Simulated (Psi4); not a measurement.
# DSD-PBEP86/def2-SVPD (density fitting for correlation) run of C2H2FS− (SMILES F/C=C/[S-])

Aim: the energy change on altering one bond length of C2H2FS− at DSD-PBEP86/def2-SVPD (density fitting for correlation), from 2 runs. The job is set up through a QCSchema input.

The calculation is run with Psi4 1.11.

3 further runs of the same task are left out: 3 set aside as unsound or not needed.

**1. The molecule**

C2H2FS− has 6 atoms, charge -1, and is taken as a singlet. As SMILES, `F/C=C/[S-]`. The shape is that of a GFN2-xTB optimisation.

Bond lengths: F1–C2 1.393 Å, C2–C3 1.333 Å, C3–S4 1.702 Å, C2–H5 1.077 Å, C3–H6 1.089 Å. Angles: F1–C2–C3 121.6°, C2–C3–S4 124.4°, F1–C2–H5 111.6°, C3–C2–H5 126.8°, C2–C3–H6 118.7°, S4–C3–H6 116.9°.

**2. A single-point energy at DSD-PBEP86/def2-SVPD (density fitting for correlation)**

Contents of job.json:

```json
{
  "schema_name": "qcschema_input",
  "schema_version": 1,
  "molecule": {
    "schema_name": "qcschema_molecule",
    "schema_version": 2,
    "symbols": ["F", "C", "C", "S", "H", "H"],
    "geometry": [2.63917261, 1.58111495, -1.69916614, 1.08736731, -0.26858677, -0.65040594, -1.01576559, 0.32856668, 0.60218013, -3.00751802, -1.81621578, 1.93490948, 1.81436385, -2.13892431, -0.98910155, -1.51762015, 2.31404523, 0.80158403],
    "molecular_charge": -1,
    "molecular_multiplicity": 1,
    "fix_symmetry": "c1"
  },
  "driver": "energy",
  "model": {
    "method": "dsd-pbep86",
    "basis": "def2-SVPD"
  },
  "keywords": {
    "reference": "rks",
    "puream": true,
    "e_convergence": 1e-09,
    "d_convergence": 1e-08,
    "scf_type": "pk",
    "dft_radial_points": 99,
    "dft_spherical_points": 590,
    "num_frozen_docc": 8
  }
}
```

Run with:

```console
$ psi4 --qcschema job.json -n 1 --memory 1600MB
```

stdout:

```text
[...]
  Running in c1 symmetry.
[...]
  Nuclear repulsion =  134.221734913552524
[...]
  Multiplicity = 1
[...]
  Nalpha       = 20
  Nbeta        = 20
[...]
    Number of basis functions: 106
[...]
   @RKS iter   1:  -574.13678625951843   -5.51025e-01   3.92599e-03 ADIIS/DIIS
[...]
   @RKS iter  12:  -574.24859783565876   -7.16227e-12   6.19815e-09 DIIS
[...]
    Orbital Energies [Eh]
    ---------------------
    Doubly Occupied:
       1A    -90.585790     2A    -25.570393     3A    -10.751121
       4A    -10.711474     5A     -8.346031     6A     -6.128412
       7A     -6.123842     8A     -6.123250     9A     -1.277165
      10A     -0.784670    11A     -0.630559    12A     -0.532198
      13A     -0.468387    14A     -0.435026    15A     -0.420622
      16A     -0.331260    17A     -0.251875    18A     -0.210690
      19A     -0.084429    20A     -0.061421
[...]
  @RKS Final Energy:  -574.24859783565876
   => Energetics <=
    Nuclear Repulsion Energy =            134.2217349135525239
    One-Electron Energy =               -1067.5994592858751275
    Two-Electron Energy =                 372.7357111734140176
    DFT Exchange-Correlation Energy =     -13.6065846367500516
    Empirical Dispersion Energy =           0.0000000000000000
    VV10 Nonlocal Energy =                  0.0000000000000000
    Total Energy =                       -574.2485978356587566
[...]
 Multipole Moments:
 ------------------------------------------------------------------------------------
     Multipole            Electronic (a.u.)      Nuclear  (a.u.)        Total (a.u.)
 ------------------------------------------------------------------------------------
 L = 1.  Multiply by 2.5417464519 to convert [e a0] to [Debye]
 Dipole X            :          2.1806143           -0.9168843            1.2637300
 Dipole Y            :          1.3115534           -0.5491152            0.7624383
 Dipole Z            :         -1.4050190            0.5924874           -0.8125316
 Magnitude           :                                                    1.6847947
[...]
```

The result, in JSON:

```text
{
 "driver": "energy",
 "model": {
  "method": "dsd-pbep86",
  "basis": "def2-SVPD"
 },
 "success": true,
 "return_result": -574.5744528657538,
 "properties": {
  "calcinfo_nbasis": 106,
  "calcinfo_nmo": 106,
  "calcinfo_nalpha": 20,
  "calcinfo_nbeta": 20,
  "calcinfo_natom": 6,
  "nuclear_repulsion_energy": 134.22173491355252,
  "return_energy": -574.5744528657538,
  "scf_one_electron_energy": -1067.5994592858751,
  "scf_two_electron_energy": 372.735711173414,
  "scf_xc_energy": -13.606584636750052,
  "scf_dipole_moment": [1.2637299972348668, 0.7624382800753011, -0.8125315662324317],
  "scf_total_energy": -574.2485978356588,
  "scf_iterations": 12
 }
}
```

It took 12 s on 1 thread of Intel Xeon 6975P-C (Granite Rapids), shared host; peak memory 0.62 GiB.

**3. The distorted shape**

Contents of c2h2fs.json:

```json
{
 "schema_name": "qcschema_input",
 "schema_version": 1,
 "molecule": {
  "schema_name": "qcschema_molecule",
  "schema_version": 2,
  "symbols": ["F", "C", "C", "S", "H", "H"],
  "geometry": [2.93796665, 1.90286539, -1.89909728, 1.38616136, 0.05316367, -0.85033707, -0.71697154, 0.65031712, 0.40224899, -3.00751802, -1.81621578, 1.93490948, 2.11315789, -1.81717387, -1.18903269, -1.21882611, 2.63579567, 0.60165289],
  "molecular_charge": -1,
  "molecular_multiplicity": 1,
  "fix_symmetry": "c1",
  "fix_com": true,
  "fix_orientation": true
 },
 "driver": "energy",
 "model": {
  "method": "dsd-pbep86",
  "basis": "def2-SVPD"
 },
 "keywords": {
  "puream": true,
  "e_convergence": 1e-09,
  "d_convergence": 1e-08,
  "scf_type": "pk",
  "dft_radial_points": 99,
  "dft_spherical_points": 590,
  "num_frozen_docc": 8
 }
}
```

Run with:

```console
$ psi4 --qcschema c2h2fs.json -n 1 --memory 1600MB
```

stdout:

```text
[...]
  Running in c1 symmetry.
[...]
  Nuclear repulsion =  127.213373255539111
[...]
  Multiplicity = 1
[...]
  Nalpha       = 20
  Nbeta        = 20
[...]
    Number of basis functions: 106
[...]
   @RKS iter   1:  -574.13533130557528   -8.64435e-01   3.69200e-03 DIIS/ADIIS
[...]
   @RKS iter  12:  -574.23659617333487   -1.92131e-11   7.99350e-09 DIIS
[...]
    Orbital Energies [Eh]
    ---------------------
    Doubly Occupied:
       1A    -90.602735     2A    -25.585000     3A    -10.773938
       4A    -10.729204     5A     -8.357653     6A     -6.140316
       7A     -6.134862     8A     -6.134617     9A     -1.291533
      10A     -0.772562    11A     -0.606210    12A     -0.544311
      13A     -0.481502    14A     -0.448192    15A     -0.430308
      16A     -0.341381    17A     -0.226662    18A     -0.197727
      19A     -0.088100    20A     -0.075328
[...]
  @RKS Final Energy:  -574.23659617333487
   => Energetics <=
    Nuclear Repulsion Energy =            127.2133732555391106
    One-Electron Energy =               -1053.3117759148999539
    Two-Electron Energy =                 365.4390285889419943
    DFT Exchange-Correlation Energy =     -13.5772221029159201
    Empirical Dispersion Energy =           0.0000000000000000
    VV10 Nonlocal Energy =                  0.0000000000000000
    Total Energy =                       -574.2365961733347604
[...]
 Multipole Moments:
 ------------------------------------------------------------------------------------
     Multipole            Electronic (a.u.)      Nuclear  (a.u.)        Total (a.u.)
 ------------------------------------------------------------------------------------
 L = 1.  Multiply by 2.5417464519 to convert [e a0] to [Debye]
 Dipole X            :         18.6825692          -16.7691178            1.9134514
 Dipole Y            :          7.9486671           -6.8941574            1.0545097
 Dipole Z            :        -11.8152722           10.5907679           -1.2245043
 Magnitude           :                                                    2.5045355
[...]
```

The result, in JSON:

```text
{
 "driver": "energy",
 "model": {
  "method": "dsd-pbep86",
  "basis": "def2-SVPD"
 },
 "success": true,
 "return_result": -574.5636473407075,
 "properties": {
  "calcinfo_nbasis": 106,
  "calcinfo_nmo": 106,
  "calcinfo_nalpha": 20,
  "calcinfo_nbeta": 20,
  "calcinfo_natom": 6,
  "nuclear_repulsion_energy": 127.21337325553911,
  "return_energy": -574.5636473407075,
  "scf_one_electron_energy": -1053.3117759149,
  "scf_two_electron_energy": 365.439028588942,
  "scf_xc_energy": -13.57722210291592,
  "scf_dipole_moment": [1.9134514467247605, 1.0545096631306468, -1.2245043331070722],
  "scf_total_energy": -574.2365961733349,
  "scf_iterations": 12
 }
}
```

Run time: 13 s. Hardware: 1 thread of Intel Xeon 6975P-C (Granite Rapids), shared host; peak memory 0.61 GiB.

**4. Outcome**

At DSD-PBEP86/def2-SVPD (density fitting for correlation), 8 core orbitals frozen:

| quantity | value |
| --- | --- |
| first shape: total energy | -574.57445 Eh |
| first shape: HOMO energy (SCF part's orbitals) | -1.67 eV |
| first shape: LUMO energy (SCF part's orbitals) | 5.95 eV |
| first shape: HOMO–LUMO gap (to an unbound level, set by the basis) | 7.62 eV |
| distorted shape: total energy | -574.56365 Eh |
| distorted shape: HOMO energy (SCF part's orbitals) | -2.05 eV |
| distorted shape: LUMO energy (SCF part's orbitals) | 5.82 eV |
| distorted shape: HOMO–LUMO gap (to an unbound level, set by the basis) | 7.87 eV |
| energy change with the C3–S4 bond stretched from 1.702 to 1.957 Å | 0.294 eV |

**Reading.** With the C3–S4 bond stretched from 1.702 to 1.957 Å the energy rises by 0.29 eV (6.8 kcal/mol). The first shape isn't relaxed at this level, so the change isn't measured from a minimum.
